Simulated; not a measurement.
The input, for the program:

```yaml
crystal:
  periodic: [false, false, false]
  atoms:
    - {symbol: B, position_ang: [-0.012354, -0.591710, 1.548115]}
    - {symbol: S, position_ang: [-0.013187, 0.388957, 0.086782]}
    - {symbol: O, position_ang: [0.034777, -0.379698, -1.220005]}
basis:
  gaussian: {orbitals: cc-pVDZ}
magnetization: {spin_polarized: false, initial_magnetization: 3}
correlation: {method: fic_mrcisd_q, electrons: valence, diis_vectors: 1}
output: {forces: true}
```

```sh
$ dft run in.yaml --threads 1 --pin off --events-out ev --progress --plain --max-ram 2393MiB
```

(1) How does this run end?

## Answers

(1) Refused. The settings were drawn as a stress test.
```
Error: "diis_vectors" apply only to coupled cluster; leave them out
```

The CCSD(T)/cc-pVDZ run behind this (3 atoms in its input) lasted 0.14 s of wall time on one thread of Intel Xeon at 2.5 GHz. The host was shared, and the program was a development build.
